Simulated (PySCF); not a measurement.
PySCF input (CCSD(T)/cc-pVDZ):

```python
from pyscf import gto, scf, mp, cc as ccmod

mol = gto.M(
    atom='''
    Si   -0.04116040    0.00557533   -0.09268216
    H     0.36192716    1.44513905    0.31573958
    H    -1.19203177    0.18280433    0.92992068
    H     1.48015456   -0.22183166   -0.28114553
    H    -0.07380436   -1.48416638    0.33303557
    ''',
    basis='cc-pvdz',
    charge=0,
    spin=2,
    verbose=4,
)

mf = scf.UHF(mol)
mf.conv_tol = 1e-10
mf.max_cycle = 100
mf.kernel()
mo, _, stable, _ = mf.stability(return_status=True)
if not stable:
    mf.kernel(mf.make_rdm1(mo, mf.mo_occ))
mp2 = mp.MP2(mf, frozen=5).run()
cc = ccmod.CCSD(mf, frozen=5)
cc.max_cycle = 100
cc.kernel()
et = cc.ccsd_t()
print(f'E(CCSD(T)) = {cc.e_tot + et:.9f}')
```

Output:

```
PySCF version 2.14.0

[INPUT] verbose = 4
[INPUT] num. atoms = 5
[INPUT] num. electrons = 18
[INPUT] charge = 0
[INPUT] spin (= nelec alpha-beta = 2S) = 2
[INPUT] symmetry False subgroup None
[INPUT] Mole.unit = angstrom
[INPUT] Symbol           X                Y                Z      unit          X                Y                Z       unit  Magmom
[INPUT]  1 Si    -0.041160400000   0.005575330000  -0.092682160000 AA   -0.077781883178   0.010535846754  -0.175143899033 Bohr   0.0
[INPUT]  2 H      0.361927160000   1.445139050000   0.315739580000 AA    0.683943209442   2.730917016414   0.596661332885 Bohr   0.0
[INPUT]  3 H     -1.192031770000   0.182804330000   0.929920680000 AA   -2.252613577081   0.345450118085   1.757295402769 Bohr   0.0
[INPUT]  4 H      1.480154560000  -0.221831660000  -0.281145530000 AA    2.797086740426  -0.419201083158  -0.531288052846 Bohr   0.0
[INPUT]  5 H     -0.073804360000  -1.484166380000   0.333035570000 AA   -0.139470027199  -2.804667981487   0.629346017038 Bohr   0.0

nuclear repulsion = 20.4902461635254
number of shells = 17
number of NR pGTOs = 69
number of NR cGTOs = 38
basis = cc-pvdz
ecp = {}

******** <class 'pyscf.scf.uhf.UHF'> ********
method = UHF
initial guess = minao
damping factor = 0
level_shift factor = 0
DIIS = <class 'pyscf.scf.diis.CDIIS'>
diis_start_cycle = 1
diis_space = 8
diis_damp = 0
SCF conv_tol = 1e-10
SCF conv_tol_grad = None
SCF max_cycles = 100
direct_scf = True
direct_scf_tol = 1e-13
number electrons alpha = 10  beta = 8
Set gradient conv threshold to 1e-05
init E= -290.757971540157
  alpha nocc = 10  HOMO = -0.128463707632733  LUMO = 0.117186228633622
  beta  nocc = 8  HOMO = -0.427796534846015  LUMO = -0.162381647499985

WARN: HOMO -0.128463707632733 >= LUMO -0.162381647499985

cycle= 1 E= -291.045013447737  delta_E= -0.287  |g|= 0.139  |ddm|= 1.19
  alpha nocc = 10  HOMO = -0.350447609470347  LUMO = 0.168292280760441
  beta  nocc = 8  HOMO = -0.463278588081133  LUMO = -0.0506008695564053
  HOMO = -0.35044760947  LUMO = -0.0506008695564  gap/eV = 8.15925
cycle= 2 E= -291.067456848576  delta_E= -0.0224  |g|= 0.0509  |ddm|= 0.235
  alpha nocc = 10  HOMO = -0.334487152938052  LUMO = 0.18786925770754
  beta  nocc = 8  HOMO = -0.43719498778361  LUMO = -0.0194451025828664
  HOMO = -0.334487152938  LUMO = -0.0194451025829  gap/eV = 8.57273
cycle= 3 E= -291.071267090438  delta_E= -0.00381  |g|= 0.0211  |ddm|= 0.0902
  alpha nocc = 10  HOMO = -0.343912424313208  LUMO = 0.185949488507574
  beta  nocc = 8  HOMO = -0.43952585237888  LUMO = -0.015763551986296
  HOMO = -0.343912424313  LUMO = -0.0157635519863  gap/eV = 8.92939
cycle= 4 E= -291.072167034896  delta_E= -0.0009  |g|= 0.00706  |ddm|= 0.0592
  alpha nocc = 10  HOMO = -0.344232000663649  LUMO = 0.185221414613342
  beta  nocc = 8  HOMO = -0.438834726362473  LUMO = -0.0137873303144582
  HOMO = -0.344232000664  LUMO = -0.0137873303145  gap/eV = 8.99186
cycle= 5 E= -291.072297542822  delta_E= -0.000131  |g|= 0.00181  |ddm|= 0.0334
  alpha nocc = 10  HOMO = -0.343994936478769  LUMO = 0.185325086853035
  beta  nocc = 8  HOMO = -0.43852854081647  LUMO = -0.0130045071472162
  HOMO = -0.343994936479  LUMO = -0.0130045071472  gap/eV = 9.00671
cycle= 6 E= -291.072307124536  delta_E= -9.58e-06  |g|= 0.000453  |ddm|= 0.0114
  alpha nocc = 10  HOMO = -0.343914010345526  LUMO = 0.185302645382242
  beta  nocc = 8  HOMO = -0.438652217558269  LUMO = -0.0129713424705926
  HOMO = -0.343914010346  LUMO = -0.0129713424706  gap/eV = 9.00541
cycle= 7 E= -291.072307642543  delta_E= -5.18e-07  |g|= 8.04e-05  |ddm|= 0.00251
  alpha nocc = 10  HOMO = -0.343924244218059  LUMO = 0.185320372062423
  beta  nocc = 8  HOMO = -0.438674689550829  LUMO = -0.0129668894288106
  HOMO = -0.343924244218  LUMO = -0.0129668894288  gap/eV = 9.00581
cycle= 8 E= -291.072307655343  delta_E= -1.28e-08  |g|= 2.16e-05  |ddm|= 0.000266
  alpha nocc = 10  HOMO = -0.343921575272122  LUMO = 0.185321319560825
  beta  nocc = 8  HOMO = -0.438679249639706  LUMO = -0.012967568358536
  HOMO = -0.343921575272  LUMO = -0.0129675683585  gap/eV = 9.00572
cycle= 9 E= -291.072307656494  delta_E= -1.15e-09  |g|= 5.71e-06  |ddm|= 0.000111
  alpha nocc = 10  HOMO = -0.343921498469912  LUMO = 0.185321754199036
  beta  nocc = 8  HOMO = -0.438679057963674  LUMO = -0.012966857089646
  HOMO = -0.34392149847  LUMO = -0.0129668570896  gap/eV = 9.00573
cycle= 10 E= -291.07230765658  delta_E= -8.6e-11  |g|= 1.71e-06  |ddm|= 2.53e-05
  alpha nocc = 10  HOMO = -0.343921145828014  LUMO = 0.185321598572324
  beta  nocc = 8  HOMO = -0.438679124596285  LUMO = -0.0129668478667995
  HOMO = -0.343921145828  LUMO = -0.0129668478668  gap/eV = 9.00573
Extra cycle  E= -291.072307656585  delta_E= -4.6e-12  |g|= 9.64e-07  |ddm|= 2.69e-06
converged SCF energy = -291.072307656585  <S^2> = 2.0365103  2S+1 = 3.0242423
uhf_internal: lowest eigs of H = [0.18228844 0.18230787 0.36497994]
<class 'pyscf.scf.uhf.UHF'> wavefunction is stable in the internal stability analysis

******** <class 'pyscf.mp.ump2.UMP2'> ********
nocc = (np.int64(5), np.int64(3)), nmo = (33, 33)
frozen orbitals 5
E(UMP2) = -291.184831690827  E_corr = -0.112524034242231
E(SCS-UMP2) = -291.193549901686  E_corr = -0.121242245100917
E_corr(same-spin) = -0.0159076107574162
E_corr(oppo-spin) = -0.0966164234848152

******** <class 'pyscf.cc.uccsd.UCCSD'> ********
CC2 = 0
CCSD nocc = (np.int64(5), np.int64(3)), nmo = (33, 33)
frozen orbitals 5
max_cycle = 100
direct = 0
conv_tol = 1e-07
conv_tol_normt = 1e-06
diis_space = 6
diis_start_cycle = 0
diis_start_energy_diff = 1e+09
Init t2, MP2 energy = -0.112524034293378
Init E_corr(UCCSD) = -0.11252403429445
cycle = 1  E_corr(UCCSD) = -0.134883558082541  dE = -0.0223595238  norm(t1,t2) = 0.064446
cycle = 2  E_corr(UCCSD) = -0.141081426339323  dE = -0.00619786826  norm(t1,t2) = 0.0283786
cycle = 3  E_corr(UCCSD) = -0.14543759069015  dE = -0.00435616435  norm(t1,t2) = 0.0151447
cycle = 4  E_corr(UCCSD) = -0.145254946257128  dE = 0.000182644433  norm(t1,t2) = 0.00359569
cycle = 5  E_corr(UCCSD) = -0.145296788547526  dE = -4.18422904e-05  norm(t1,t2) = 0.000950129
cycle = 6  E_corr(UCCSD) = -0.145292941367963  dE = 3.84717956e-06  norm(t1,t2) = 0.000294516
cycle = 7  E_corr(UCCSD) = -0.145293256300761  dE = -3.14932798e-07  norm(t1,t2) = 0.000110548
cycle = 8  E_corr(UCCSD) = -0.145294005077597  dE = -7.48776836e-07  norm(t1,t2) = 3.39956e-05
cycle = 9  E_corr(UCCSD) = -0.145294228939743  dE = -2.23862146e-07  norm(t1,t2) = 1.26883e-05
cycle = 10  E_corr(UCCSD) = -0.14529388297461  dE = 3.45965133e-07  norm(t1,t2) = 3.47624e-06
cycle = 11  E_corr(UCCSD) = -0.14529384122993  dE = 4.17446803e-08  norm(t1,t2) = 8.96503e-07
UCCSD converged
E(UCCSD) = -291.2176014978149  E_corr = -0.1452938412299298
UCCSD(T) correction = -0.00369323251811789
E(CCSD(T)) = -291.221294730
```
